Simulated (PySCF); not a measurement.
# CFCl3: NMR shifts at several levels of theory

How much do the NMR shifts of CFCl3 (`FC(Cl)(Cl)Cl`) depend on the level of theory, and what does each level cost?

The runs use PySCF 2.14.0, with density-fitted response routines of our own; the level of theory stands in each step. All values are computed, except where a source is named. Atoms count from 0, in the outputs and in this text.

**1. The molecule as given**

5 atoms, charge 0, multiplicity 1; geometry from: MMFF94s.

Bonds of the start (Å): F0–C1 1.36, C1–Cl2 1.77, C1–Cl3 1.77, C1–Cl4 1.77.

**2. Relaxing the molecule at PBE0-D3(BJ)/def2-SVP**

The job: settings as JSON, then the geometry in Å.

```
{"job": {"xc": "PBE0", "basis": "def2-SVP", "d3": "d3bj", "grid": 1, "kind": "geom"}, "charge": 0, "multiplicity": 1}
F     -0.003995    -0.026535     1.430216
C     -0.000196    -0.001299     0.070037
Cl     1.520116    -0.710684    -0.509200
Cl    -1.381505    -0.945737    -0.521665
Cl    -0.134421     1.684255    -0.469388
```

Output:

```text
step   0  E = -1517.39991270  max force = 0.026368
step   1  E = -1517.39488790  max force = 0.036010
step   2  E = -1517.39938166  max force = 0.023089
step   3  E = -1517.40088077  max force = 0.004518
step   4  E = -1517.40099357  max force = 0.001749
step   5  E = -1517.40100848  max force = 0.000698
step   6  E = -1517.40101033  max force = 0.000109
optimisation converged
```

It took 15 s on 1 thread, shared host.

Relaxation path: (the energy doesn't fall at every step)

```
step  energy from step 0 (eV)  largest force component (eV/Å)
   0                   0.0000                          1.3559
   1                   0.1367                          1.8517
   2                   0.0145                          1.1873
   3                  -0.0263                          0.2323
   4                  -0.0294                          0.0899
   5                  -0.0298                          0.0359
   6                  -0.0299                          0.0056
```

Distances of close pairs at the start and the end, largest changes first:

```
  bond  before (Å)  after (Å)  change (Å)
 F0–C1       1.360      1.326      -0.034
C1–Cl2       1.775      1.766      -0.009
C1–Cl3       1.775      1.767      -0.008
C1–Cl4       1.775      1.767      -0.008
```

The end geometry stands in the next job.

```
                         at the end point                value
  point group (found at 0.08 Å tolerance)                  C3v
rotational constants (GHz, main isotopes)  2.462, 2.461, 1.719
                        dipole moment (D)                 0.30
```

**3. NMR shieldings: PBE/pcSseg-2**

The job: settings as JSON, then the geometry in Å.

```
{"job": {"kind": "nmr", "xc": "PBE", "basis": "pcSseg-2", "pop": false}, "charge": 0, "multiplicity": 1}
F     -0.996093     0.975129    -0.124366
C     -0.052047     0.051004    -0.006528
Cl     0.609105     0.126908     1.629643
Cl    -0.773841    -1.534103    -0.303362
Cl     1.212866     0.381071    -1.195388
```

Level: GIAO PBE/pcSseg-2 NMR shielding, non-relativistic, gas phase.

Output:

```text
coarse grid: 7048 points
cycle   1  E = -1517.8638104269  dE =  6.718e-01  |g| = 6.871e-01  |ddm| = 1.764e+00
cycle   2  E = -1517.4430230478  dE =  4.208e-01  |g| = 1.677e+00  |ddm| = 1.063e+00
cycle   3  E = -1517.9518348310  dE = -5.088e-01  |g| = 1.074e-01  |ddm| = 7.967e-01
cycle   4  E = -1517.9528718395  dE = -1.037e-03  |g| = 7.979e-02  |ddm| = 1.358e-01
cycle   5  E = -1517.9540809319  dE = -1.209e-03  |g| = 2.808e-02  |ddm| = 5.892e-02
cycle   6  E = -1517.9542174186  dE = -1.365e-04  |g| = 2.556e-03  |ddm| = 1.646e-02
cycle   7  E = -1517.9542183655  dE = -9.470e-07  |g| = 8.210e-04  |ddm| = 1.643e-03
final grid: 58056 points
cycle   8  E = -1517.9679764403  dE = -7.576e-05  |g| = 9.684e-03  |ddm| = 2.128e-02
cycle   9  E = -1517.9679433016  dE =  3.314e-05  |g| = 1.535e-02  |ddm| = 1.129e-02
cycle  10  E = -1517.9679844890  dE = -4.119e-05  |g| = 4.242e-03  |ddm| = 9.202e-03
cycle  11  E = -1517.9679874348  dE = -2.946e-06  |g| = 8.196e-04  |ddm| = 2.591e-03
cycle  12  E = -1517.9679875652  dE = -1.304e-07  |g| = 2.163e-04  |ddm| = 5.841e-04
cycle  13  E = -1517.9679875740  dE = -8.783e-09  |g| = 2.922e-05  |ddm| = 1.481e-04
cycle  14  E = -1517.9679875742  dE = -1.751e-10  |g| = 1.007e-05  |ddm| = 2.837e-05
converged SCF energy = -1517.9679875742

GIAO shielding tensors (ppm)
atom      isotropic    diamagn.    paramagn.     s11        s22        s33       span
  0 F      142.928     468.605    -325.677    125.859    125.981    176.943     51.084
  1 C       24.529     236.119    -211.589     22.380     22.444     28.763      6.384
  2 Cl     353.671    1145.244    -791.573     44.089     90.285    926.637    882.548
  3 Cl     353.208    1145.241    -792.032     43.098     89.626    926.902    883.805
  4 Cl     353.089    1145.239    -792.150     42.893     89.362    927.014    884.121
```

Run time: 17 s. Hardware: 1 thread, shared host.

Shifts follow as δ = σ(reference) − σ, with reference shieldings (ppm) from runs at the same level and on the same kind of geometry: ¹³C TMS 179.4, ¹⁹F CFCl3 142.9, ³⁵Cl HCl 934. The references are single molecules in the gas phase, so shifts against H2O, NH3, PH3, H3PO4 or CFCl3 are not on the usual liquid scales and can be off by tens of ppm. This molecule is itself the reference for ¹⁹F, where its shift is zero by definition. Atoms listed in one row are averaged.

```
        atoms                                        environment  σ (ppm)  δ (ppm)
           C1  fully substituted sp3 carbon bonded to 3 Cl and F     24.5    154.9
           F0                          fluorine on an sp3 carbon    142.9      0.0
Cl2, Cl3, Cl4                               chlorine bonded to C      353      581
```

**4. Nuclear shieldings: KT2/pcSseg-2**

The job: settings as JSON, then the geometry in Å.

```
{"job": {"kind": "nmr", "xc": "KT2", "basis": "pcSseg-2", "pop": false}, "charge": 0, "multiplicity": 1}
F     -0.996093     0.975129    -0.124366
C     -0.052047     0.051004    -0.006528
Cl     0.609105     0.126908     1.629643
Cl    -0.773841    -1.534103    -0.303362
Cl     1.212866     0.381071    -1.195388
```

With the program's defaults for keys left out, this is: GIAO KT2/pcSseg-2 NMR shielding, non-relativistic, gas phase.

Output:

```text
coarse grid: 7048 points
cycle   1  E = -1530.6870728537  dE =  7.238e-01  |g| = 8.237e-01  |ddm| = 1.732e+00
cycle   2  E = -1530.2075300306  dE =  4.795e-01  |g| = 1.842e+00  |ddm| = 1.205e+00
cycle   3  E = -1530.8026580434  dE = -5.951e-01  |g| = 1.544e-01  |ddm| = 8.970e-01
cycle   4  E = -1530.8067341015  dE = -4.076e-03  |g| = 6.016e-02  |ddm| = 1.682e-01
cycle   5  E = -1530.8073407573  dE = -6.067e-04  |g| = 3.658e-02  |ddm| = 5.854e-02
cycle   6  E = -1530.8075836437  dE = -2.429e-04  |g| = 3.006e-03  |ddm| = 2.031e-02
cycle   7  E = -1530.8075852389  dE = -1.595e-06  |g| = 1.145e-03  |ddm| = 2.423e-03
final grid: 58056 points
cycle   8  E = -1530.8084146379  dE = -3.093e-04  |g| = 3.823e-02  |ddm| = 6.824e-02
cycle   9  E = -1530.8079927363  dE =  4.219e-04  |g| = 5.657e-02  |ddm| = 4.447e-02
cycle  10  E = -1530.8085227585  dE = -5.300e-04  |g| = 1.605e-02  |ddm| = 3.572e-02
cycle  11  E = -1530.8085764811  dE = -5.372e-05  |g| = 2.836e-03  |ddm| = 1.141e-02
cycle  12  E = -1530.8085778746  dE = -1.393e-06  |g| = 9.449e-04  |ddm| = 2.109e-03
cycle  13  E = -1530.8085780471  dE = -1.725e-07  |g| = 9.252e-05  |ddm| = 6.475e-04
cycle  14  E = -1530.8085780486  dE = -1.554e-09  |g| = 2.932e-05  |ddm| = 7.377e-05
cycle  15  E = -1530.8085780488  dE = -1.853e-10  |g| = 5.495e-06  |ddm| = 2.409e-05
converged SCF energy = -1530.8085780488

GIAO shielding tensors (ppm)
atom      isotropic    diamagn.    paramagn.     s11        s22        s33       span
  0 F      136.344     468.405    -332.062    110.946    111.046    187.038     76.092
  1 C       33.280     237.325    -204.045     31.245     31.305     37.290      6.046
  2 Cl     369.747    1147.221    -777.475     58.080    115.342    935.818    877.738
  3 Cl     369.306    1147.219    -777.913     57.131    114.724    936.063    878.932
  4 Cl     369.206    1147.217    -778.012     56.950    114.496    936.171    879.221
```

It took 17 s on 1 thread, shared host.

In short: δ C1 149.0, F0 0.0, Cl2 573 ppm (means over like atoms).

**5. Shielding tensors: KT3/pcSseg-2**

The job: settings as JSON, then the geometry in Å.

```
{"job": {"kind": "nmr", "xc": "KT3", "basis": "pcSseg-2", "pop": false}, "charge": 0, "multiplicity": 1}
F     -0.996093     0.975129    -0.124366
C     -0.052047     0.051004    -0.006528
Cl     0.609105     0.126908     1.629643
Cl    -0.773841    -1.534103    -0.303362
Cl     1.212866     0.381071    -1.195388
```

Method: GIAO KT3/pcSseg-2 NMR shielding, non-relativistic, gas phase.

Output:

```text
coarse grid: 7048 points
cycle   1  E = -1529.5505899288  dE =  7.149e-01  |g| = 8.330e-01  |ddm| = 1.749e+00
cycle   2  E = -1529.0777925675  dE =  4.728e-01  |g| = 1.835e+00  |ddm| = 1.195e+00
cycle   3  E = -1529.6685058947  dE = -5.907e-01  |g| = 1.655e-01  |ddm| = 8.839e-01
cycle   4  E = -1529.6734266457  dE = -4.921e-03  |g| = 6.184e-02  |ddm| = 1.807e-01
cycle   5  E = -1529.6740538065  dE = -6.272e-04  |g| = 3.855e-02  |ddm| = 5.990e-02
cycle   6  E = -1529.6743244938  dE = -2.707e-04  |g| = 3.203e-03  |ddm| = 2.133e-02
cycle   7  E = -1529.6743263201  dE = -1.826e-06  |g| = 1.194e-03  |ddm| = 2.617e-03
final grid: 58056 points
cycle   8  E = -1529.6743684411  dE = -3.660e-04  |g| = 3.898e-02  |ddm| = 7.741e-02
cycle   9  E = -1529.6741695546  dE =  1.989e-04  |g| = 4.563e-02  |ddm| = 4.196e-02
cycle  10  E = -1529.6744460169  dE = -2.765e-04  |g| = 1.804e-02  |ddm| = 2.985e-02
cycle  11  E = -1529.6745123478  dE = -6.633e-05  |g| = 2.578e-03  |ddm| = 1.148e-02
cycle  12  E = -1529.6745136239  dE = -1.276e-06  |g| = 8.433e-04  |ddm| = 2.105e-03
cycle  13  E = -1529.6745137644  dE = -1.406e-07  |g| = 1.100e-04  |ddm| = 5.894e-04
cycle  14  E = -1529.6745137667  dE = -2.306e-09  |g| = 2.396e-05  |ddm| = 7.971e-05
cycle  15  E = -1529.6745137669  dE = -1.107e-10  |g| = 7.480e-06  |ddm| = 2.020e-05
converged SCF energy = -1529.6745137669

GIAO shielding tensors (ppm)
atom      isotropic    diamagn.    paramagn.     s11        s22        s33       span
  0 F      146.914     469.713    -322.799    121.743    121.858    197.139     75.396
  1 C       33.675     236.787    -203.112     31.907     31.965     37.152      5.245
  2 Cl     390.528    1147.307    -756.778     87.835    138.111    945.640    857.805
  3 Cl     390.090    1147.304    -757.214     86.897    137.486    945.887    858.990
  4 Cl     389.970    1147.303    -757.333     86.694    137.224    945.991    859.297
```

Run time: 19 s. Hardware: 1 thread, shared host.

Key values: δ C1 147.6, F0 0.0, Cl2 547 ppm (means over like atoms).

**6. NMR shieldings: B3LYP/pcSseg-2**

The job: settings as JSON, then the geometry in Å.

```
{"job": {"kind": "nmr", "xc": "B3LYP", "basis": "pcSseg-2", "pop": false}, "charge": 0, "multiplicity": 1}
F     -0.996093     0.975129    -0.124366
C     -0.052047     0.051004    -0.006528
Cl     0.609105     0.126908     1.629643
Cl    -0.773841    -1.534103    -0.303362
Cl     1.212866     0.381071    -1.195388
```

With the program's defaults for keys left out, this is: GIAO B3LYP/pcSseg-2 NMR shielding, non-relativistic, gas phase.

Output:

```text
coarse grid: 7048 points
cycle   1  E = -1518.5674631499  dE =  7.522e-01  |g| = 7.913e-01  |ddm| = 1.705e+00
cycle   2  E = -1518.2003964209  dE =  3.671e-01  |g| = 1.643e+00  |ddm| = 1.107e+00
cycle   3  E = -1518.6948395989  dE = -4.944e-01  |g| = 8.004e-02  |ddm| = 7.675e-01
cycle   4  E = -1518.6951011940  dE = -2.616e-04  |g| = 6.142e-02  |ddm| = 7.819e-02
cycle   5  E = -1518.6958172900  dE = -7.161e-04  |g| = 1.445e-02  |ddm| = 4.026e-02
cycle   6  E = -1518.6958517799  dE = -3.449e-05  |g| = 2.157e-03  |ddm| = 8.942e-03
cycle   7  E = -1518.6958524391  dE = -6.592e-07  |g| = 3.241e-04  |ddm| = 1.311e-03
final grid: 58056 points
cycle   8  E = -1518.6979074700  dE = -2.426e-05  |g| = 2.941e-03  |ddm| = 1.156e-02
cycle   9  E = -1518.6979056127  dE =  1.857e-06  |g| = 4.303e-03  |ddm| = 3.325e-03
cycle  10  E = -1518.6979087585  dE = -3.146e-06  |g| = 6.443e-04  |ddm| = 2.110e-03
cycle  11  E = -1518.6979088336  dE = -7.508e-08  |g| = 2.739e-04  |ddm| = 6.516e-04
cycle  12  E = -1518.6979088477  dE = -1.409e-08  |g| = 7.713e-05  |ddm| = 2.030e-04
cycle  13  E = -1518.6979088488  dE = -1.078e-09  |g| = 8.721e-06  |ddm| = 4.677e-05
cycle  14  E = -1518.6979088488  dE = -9.095e-12  |g| = 1.837e-06  |ddm| = 4.620e-06
converged SCF energy = -1518.6979088488

GIAO shielding tensors (ppm)
atom      isotropic    diamagn.    paramagn.     s11        s22        s33       span
  0 F      169.744     468.773    -299.029    148.244    148.337    212.651     64.407
  1 C       26.576     234.489    -207.913     25.006     25.072     29.651      4.645
  2 Cl     366.896    1145.498    -778.602     56.016     92.178    952.494    896.478
  3 Cl     366.408    1145.495    -779.088     54.987     91.497    952.739    897.752
  4 Cl     366.286    1145.494    -779.208     54.793     91.220    952.846    898.052
```

It took 16 s on 1 thread, shared host.

This run: δ C1 152.6, F0 0.0, Cl2 561 ppm (means over like atoms).

**7. Nuclear shieldings: mPW1PW91/pcSseg-2**

The job: settings as JSON, then the geometry in Å.

```
{"job": {"kind": "nmr", "xc": "mPW1PW91", "basis": "pcSseg-2", "pop": false}, "charge": 0, "multiplicity": 1}
F     -0.996093     0.975129    -0.124366
C     -0.052047     0.051004    -0.006528
Cl     0.609105     0.126908     1.629643
Cl    -0.773841    -1.534103    -0.303362
Cl     1.212866     0.381071    -1.195388
```

Level: GIAO mPW1PW91/pcSseg-2 NMR shielding, non-relativistic, gas phase.

Output:

```text
coarse grid: 7048 points
cycle   1  E = -1518.5454032914  dE =  7.726e-01  |g| = 7.901e-01  |ddm| = 1.725e+00
cycle   2  E = -1518.2346526283  dE =  3.108e-01  |g| = 1.541e+00  |ddm| = 1.071e+00
cycle   3  E = -1518.6758618778  dE = -4.412e-01  |g| = 7.145e-02  |ddm| = 7.288e-01
cycle   4  E = -1518.6761478061  dE = -2.859e-04  |g| = 5.106e-02  |ddm| = 6.350e-02
cycle   5  E = -1518.6766340972  dE = -4.863e-04  |g| = 1.245e-02  |ddm| = 3.397e-02
cycle   6  E = -1518.6766593911  dE = -2.529e-05  |g| = 2.058e-03  |ddm| = 7.366e-03
cycle   7  E = -1518.6766600346  dE = -6.435e-07  |g| = 3.127e-04  |ddm| = 1.297e-03
final grid: 58056 points
cycle   8  E = -1518.6839449772  dE = -4.075e-05  |g| = 5.187e-03  |ddm| = 1.551e-02
cycle   9  E = -1518.6839444848  dE =  4.924e-07  |g| = 4.046e-03  |ddm| = 4.156e-03
cycle  10  E = -1518.6839463664  dE = -1.882e-06  |g| = 1.900e-03  |ddm| = 2.672e-03
cycle  11  E = -1518.6839469596  dE = -5.933e-07  |g| = 1.759e-04  |ddm| = 8.839e-04
cycle  12  E = -1518.6839469644  dE = -4.794e-09  |g| = 9.231e-05  |ddm| = 1.608e-04
cycle  13  E = -1518.6839469661  dE = -1.683e-09  |g| = 1.372e-05  |ddm| = 5.445e-05
cycle  14  E = -1518.6839469661  dE = -3.479e-11  |g| = 2.436e-06  |ddm| = 1.186e-05
converged SCF energy = -1518.6839469661

GIAO shielding tensors (ppm)
atom      isotropic    diamagn.    paramagn.     s11        s22        s33       span
  0 F      177.187     467.963    -290.776    156.217    156.321    219.024     62.807
  1 C       34.917     235.642    -200.725     32.884     32.947     38.920      6.035
  2 Cl     398.962    1145.390    -746.428    103.910    135.733    957.243    853.333
  3 Cl     398.511    1145.387    -746.876    102.951    135.100    957.480    854.529
  4 Cl     398.398    1145.385    -746.987    102.752    134.858    957.584    854.832
```

Run time: 17 s. Hardware: 1 thread, shared host.

In short: δ C1 148.6, F0 0.0, Cl2 539 ppm (means over like atoms).

**8. NMR shieldings: WP04/pcSseg-2**

The job: settings as JSON, then the geometry in Å.

```
{"job": {"kind": "nmr", "xc": "WP04", "basis": "pcSseg-2", "pop": false}, "charge": 0, "multiplicity": 1}
F     -0.996093     0.975129    -0.124366
C     -0.052047     0.051004    -0.006528
Cl     0.609105     0.126908     1.629643
Cl    -0.773841    -1.534103    -0.303362
Cl     1.212866     0.381071    -1.195388
```

With the program's defaults for keys left out, this is: GIAO WP04/pcSseg-2 NMR shielding, non-relativistic, gas phase.

Output:

```text
coarse grid: 7048 points
cycle   1  E = -1533.5311740729  dE =  7.304e-01  |g| = 1.020e+00  |ddm| = 1.782e+00
cycle   2  E = -1533.0348051599  dE =  4.964e-01  |g| = 1.990e+00  |ddm| = 1.300e+00
cycle   3  E = -1533.6957225666  dE = -6.609e-01  |g| = 1.987e-01  |ddm| = 9.067e-01
cycle   4  E = -1533.7021813961  dE = -6.459e-03  |g| = 7.746e-02  |ddm| = 1.877e-01
cycle   5  E = -1533.7032978186  dE = -1.116e-03  |g| = 3.918e-02  |ddm| = 6.386e-02
cycle   6  E = -1533.7035466795  dE = -2.489e-04  |g| = 3.519e-03  |ddm| = 1.986e-02
cycle   7  E = -1533.7035488970  dE = -2.217e-06  |g| = 9.359e-04  |ddm| = 2.285e-03
final grid: 58056 points
cycle   8  E = -1533.7085505701  dE = -5.095e-05  |g| = 4.904e-03  |ddm| = 1.663e-02
cycle   9  E = -1533.7085452093  dE =  5.361e-06  |g| = 7.082e-03  |ddm| = 4.140e-03
cycle  10  E = -1533.7085529699  dE = -7.761e-06  |g| = 1.260e-03  |ddm| = 3.191e-03
cycle  11  E = -1533.7085531848  dE = -2.149e-07  |g| = 5.041e-04  |ddm| = 8.648e-04
cycle  12  E = -1533.7085532386  dE = -5.380e-08  |g| = 7.457e-05  |ddm| = 3.307e-04
cycle  13  E = -1533.7085532397  dE = -1.090e-09  |g| = 1.855e-05  |ddm| = 4.811e-05
cycle  14  E = -1533.7085532397  dE = -5.593e-11  |g| = 3.295e-06  |ddm| = 1.501e-05
converged SCF energy = -1533.7085532397

GIAO shielding tensors (ppm)
atom      isotropic    diamagn.    paramagn.     s11        s22        s33       span
  0 F      177.339     470.595    -293.255    150.885    150.988    230.145     79.260
  1 C       12.017     237.019    -225.003     11.771     12.108     12.171      0.400
  2 Cl     344.049    1149.300    -805.250     17.476     52.334    962.338    944.863
  3 Cl     343.487    1149.297    -805.810     16.338     51.528    962.597    946.259
  4 Cl     343.326    1149.296    -805.969     16.107     51.165    962.707    946.600
```

Wall time 16 s (1 thread, shared host).

This run: δ C1 160.1, F0 0.0, Cl2 557 ppm (means over like atoms).

**9. NMR shieldings: B97-2/pcSseg-2**

The job: settings as JSON, then the geometry in Å.

```
{"job": {"kind": "nmr", "xc": "B97-2", "basis": "pcSseg-2", "pop": false}, "charge": 0, "multiplicity": 1}
F     -0.996093     0.975129    -0.124366
C     -0.052047     0.051004    -0.006528
Cl     0.609105     0.126908     1.629643
Cl    -0.773841    -1.534103    -0.303362
Cl     1.212866     0.381071    -1.195388
```

Level: GIAO B97-2/pcSseg-2 NMR shielding, non-relativistic, gas phase.

Output:

```text
coarse grid: 7048 points
cycle   1  E = -1518.5923733366  dE =  7.631e-01  |g| = 7.967e-01  |ddm| = 1.725e+00
cycle   2  E = -1518.2593191560  dE =  3.331e-01  |g| = 1.581e+00  |ddm| = 1.093e+00
cycle   3  E = -1518.7230474574  dE = -4.637e-01  |g| = 8.053e-02  |ddm| = 7.520e-01
cycle   4  E = -1518.7235138342  dE = -4.664e-04  |g| = 5.460e-02  |ddm| = 7.885e-02
cycle   5  E = -1518.7240830156  dE = -5.692e-04  |g| = 1.509e-02  |ddm| = 3.757e-02
cycle   6  E = -1518.7241211625  dE = -3.815e-05  |g| = 1.549e-03  |ddm| = 8.700e-03
cycle   7  E = -1518.7241214873  dE = -3.248e-07  |g| = 3.796e-04  |ddm| = 9.639e-04
final grid: 58056 points
cycle   8  E = -1518.7140093296  dE = -5.384e-05  |g| = 1.172e-02  |ddm| = 2.502e-02
cycle   9  E = -1518.7140062721  dE =  3.057e-06  |g| = 1.014e-02  |ddm| = 9.879e-03
cycle  10  E = -1518.7140177727  dE = -1.150e-05  |g| = 3.683e-03  |ddm| = 5.744e-03
cycle  11  E = -1518.7140202382  dE = -2.465e-06  |g| = 4.426e-04  |ddm| = 1.958e-03
cycle  12  E = -1518.7140202761  dE = -3.784e-08  |g| = 1.343e-04  |ddm| = 3.520e-04
cycle  13  E = -1518.7140202794  dE = -3.326e-09  |g| = 3.011e-05  |ddm| = 9.641e-05
cycle  14  E = -1518.7140202796  dE = -1.760e-10  |g| = 5.090e-06  |ddm| = 1.786e-05
converged SCF energy = -1518.7140202796

GIAO shielding tensors (ppm)
atom      isotropic    diamagn.    paramagn.     s11        s22        s33       span
  0 F      177.410     468.390    -290.979    155.796    155.902    220.533     64.736
  1 C       36.176     235.691    -199.515     34.309     34.370     39.848      5.539
  2 Cl     406.001    1145.750    -739.749    112.439    145.991    959.572    847.133
  3 Cl     405.548    1145.747    -740.199    111.480    145.355    959.809    848.329
  4 Cl     405.437    1145.745    -740.308    111.292    145.106    959.913    848.621
```

It took 12 s on 1 thread, shared host.

In short: δ C1 147.3, F0 0.0, Cl2 531 ppm (means over like atoms).

**10. Nuclear shieldings: CAM-B3LYP/pcSseg-2**

The job: settings as JSON, then the geometry in Å.

```
{"job": {"kind": "nmr", "xc": "CAM-B3LYP", "basis": "pcSseg-2", "pop": false}, "charge": 0, "multiplicity": 1}
F     -0.996093     0.975129    -0.124366
C     -0.052047     0.051004    -0.006528
Cl     0.609105     0.126908     1.629643
Cl    -0.773841    -1.534103    -0.303362
Cl     1.212866     0.381071    -1.195388
```

Method: GIAO CAM-B3LYP/pcSseg-2 NMR shielding, non-relativistic, gas phase.

Output:

```text
coarse grid: 7048 points
cycle   1  E = -1518.4662305058  dE =  8.459e-01  |g| = 9.229e-01  |ddm| = 1.666e+00
cycle   2  E = -1518.2191185965  dE =  2.471e-01  |g| = 1.554e+00  |ddm| = 1.141e+00
cycle   3  E = -1518.6560748923  dE = -4.370e-01  |g| = 6.225e-02  |ddm| = 6.859e-01
cycle   4  E = -1518.6567606451  dE = -6.858e-04  |g| = 1.922e-02  |ddm| = 4.028e-02
cycle   5  E = -1518.6568335393  dE = -7.289e-05  |g| = 8.241e-03  |ddm| = 1.741e-02
cycle   6  E = -1518.6568455065  dE = -1.197e-05  |g| = 2.445e-03  |ddm| = 5.180e-03
cycle   7  E = -1518.6568467502  dE = -1.244e-06  |g| = 4.182e-04  |ddm| = 1.949e-03
final grid: 58056 points
cycle   8  E = -1518.6587125866  dE = -2.008e-05  |g| = 2.344e-03  |ddm| = 9.170e-03
cycle   9  E = -1518.6587123549  dE =  2.317e-07  |g| = 2.406e-03  |ddm| = 1.790e-03
cycle  10  E = -1518.6587131977  dE = -8.428e-07  |g| = 4.438e-04  |ddm| = 1.043e-03
cycle  11  E = -1518.6587132287  dE = -3.107e-08  |g| = 9.187e-05  |ddm| = 2.668e-04
cycle  12  E = -1518.6587132303  dE = -1.533e-09  |g| = 2.547e-05  |ddm| = 7.267e-05
cycle  13  E = -1518.6587132304  dE = -1.069e-10  |g| = 1.270e-05  |ddm| = 2.017e-05
converged SCF energy = -1518.6587132304

GIAO shielding tensors (ppm)
atom      isotropic    diamagn.    paramagn.     s11        s22        s33       span
  0 F      186.009     468.433    -282.424    165.940    166.017    226.068     60.128
  1 C       33.590     234.485    -200.895     30.357     30.422     39.990      9.633
  2 Cl     384.954    1145.537    -760.584     82.650    105.370    966.841    884.190
  3 Cl     384.470    1145.534    -761.064     81.635    104.707    967.069    885.435
  4 Cl     384.355    1145.533    -761.178     81.434    104.457    967.173    885.739
```

Wall time 19 s (1 thread, shared host).

In short: δ C1 149.0, F0 0.0, Cl2 550 ppm (means over like atoms).

[end of part 1 of 2]
